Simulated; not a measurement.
Reaction (substitution at a C–F bond): `FC1(F)CO1` + NH₃ → `NC1(F)CO1` + H–F

Program: an electronic-structure code. Geometries: PBE0-D4/def2-TZVP. ΔE: electronic, gas phase. CBS: def2 TZ/QZ extrapolation, frozen cores. DFT in def2-TZVPP. B3LYP here is the variant with VWN-RPA as its local correlation; programs differ in this. One conformer a species, not always the lowest.

`FC1(F)CO1`:

```xyz
7

F    -1.602   -0.764   -0.021
C    -0.318   -0.522    0.233
F     0.003   -1.119    1.378
C     0.348    0.669   -0.230
O     0.543   -0.671   -0.793
H     1.203    1.052    0.318
H    -0.177    1.356   -0.885
```

NH₃:

Z-matrix (Å, degrees):
```
N
H 1 1.013
H 1 1.013 2 107.1
H 1 1.013 2 107.1 3 -114.5
```

`NC1(F)CO1`:

Z-matrix (Å, degrees):
```
C
F 1 1.373
C 1 1.450 2 116.6
N 1 1.398 2 114.0 3 154.5
O 1 1.370 2 112.9 3 -68.5
H 3 1.085 1 119.5 2 155.5
H 3 1.085 1 118.7 2 -1.3
H 4 1.013 1 110.6 2 66.9
H 4 1.011 1 111.1 2 -54.3
```

H–F:

Cartesian coordinates in Å:
```
F 0.380 0.168 -0.198
H -0.380 -0.168 0.198
```

Problem. Is it downhill or uphill in electronic energy at CCSD(T)/CBS, and by how much? (An estimate is asked.)

Solution. Computed: Downhill: ΔE = -4.6 kcal/mol.

Problem. What do these levels give: PBE-D4, ωB97M-V, B2PLYP, PBE, r2SCAN, B3LYP, HF/def2-TZVPP, MP2/def2-TZVPP, CCSD(T)/def2-TZVPP, HF/def2-QZVPP, HF/CBS(def2), MP2/CBS(def2)? (Estimate.)

Solution. The calculation gave: PBE-D4 -2.9, ωB97M-V -2.7, B2PLYP -2.8, PBE -2.2, r2SCAN -1.6, B3LYP -1.7, HF/def2-TZVPP -0.7, MP2/def2-TZVPP -5.3, CCSD(T)/def2-TZVPP -3.7, HF/def2-QZVPP -0.7, HF/CBS(def2) -0.6, MP2/CBS(def2) -6.3 kcal/mol.

Largest T1 diagnostic among the species: 0.012.

The D4 term adds −1.1 kcal/mol with B3LYP and −0.6 kcal/mol with PBE0; it sums over pairs of atoms, weighted by their polarisabilities, and B3LYP, whose exchange is more repulsive, gets the larger term. In def2-TZVPP, CCSD(T) changes the Hartree–Fock value by −3.0 kcal/mol (the triples alone add −0.2 kcal/mol) and MP2 changes it by −4.5 kcal/mol.

Wall-clock times of runs on species here (2 to 9 atoms): B97M-V/def2-TZVPP single point (3 runs), 0.45 to 11 s each on 2 threads; PBE-D4/def2-TZVPP single point (4 runs), 0.2 to 5.5 s each on 2 threads; wB97M-V/def2-TZVPP single point (4 runs), 0.55 to 13 s each on 2 threads; PBE0-D4/def2-TZVP relaxation (4 runs), 0.76 to 37 s each on 2 threads, plus one NVIDIA H100 GPU for one of the runs. The processor was AMD EPYC 7R13 (where recorded). Some hosts and some GPUs were shared, so the times are rough. The program was a development build.
